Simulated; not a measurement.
Ga–P–AlH, triplet in cc-pVDZ: errors against UCCSDT(Q)

Geometry: that of the Ga–P–AlH, singlet, kept fixed. The singlet lies 1.8 eV lower here.

```yaml
atoms:
  - { symbol: Ga, position_ang: [0.0000, 0.2302, 1.1965] }
  - { symbol: Al, position_ang: [0.0000, 0.5781, -2.0818] }
  - { symbol: P, position_ang: [0.0000, -1.0792, -0.7782] }
  - { symbol: H, position_ang: [0.0000, 1.7623, -3.1262] }
```

Basis cc-pVDZ. Only valence electrons are correlated (noble-gas cores and the filled d shells of p-block atoms frozen), which leaves 12 electrons in 44 orbitals. R marks a restricted (for open shells ROHF) determinant, U an unrestricted one. Active spaces: frontier = (10e, 10o) about the gap. No spin–orbit coupling is included, and no scalar relativity.

Full CI isn't at hand for all of this; UCCSDT(Q) serves as the reference, and is uncertain by about the last step of the cluster series. The frozen core follows each run's orbitals, which can shift R against U totals by a few meV for light atoms and by up to 0.1 eV past Ca.

```
UHF ⟨S²⟩                          : 2.036
T1 diagnostic (RCCSD)             : 0.0546
largest doubles amplitude (RCCSD) : 0.063
T1 diagnostic (UCCSD)             : 0.0393
```

```
   level  E − E(UCCSDT(Q)) (kJ/mol)  share of correlation (%)  wall time
     UHF                      664.4                      2.32          –
    UMP2                      128.1                     81.17          –
   UCCSD                       42.7                     93.72          –
UCCSD(T)                        8.8                     98.71       64 s
  UCCSDT                        3.7                     99.45          –
```

The correlation energy at UCCSDT(Q), counted from RHF, is -7.050 eV. That run took 2.4 min on 1 thread of Arm Neoverse V1, shared host.

Run but not shown, since their state or frozen core can't be matched to the reference's or they repeat it: RHF, RMP2, RCCSD, RCCSD(T), BCCD(T), RCCSDT, RCCSDT(Q), CASSCF (frontier space), NEVPT2 (frontier space).

Times hold each run's SCF and search for its determinant on a shared host, so for small cases they say little of a method's own cost; they ran on 1 thread of Arm Neoverse V1.
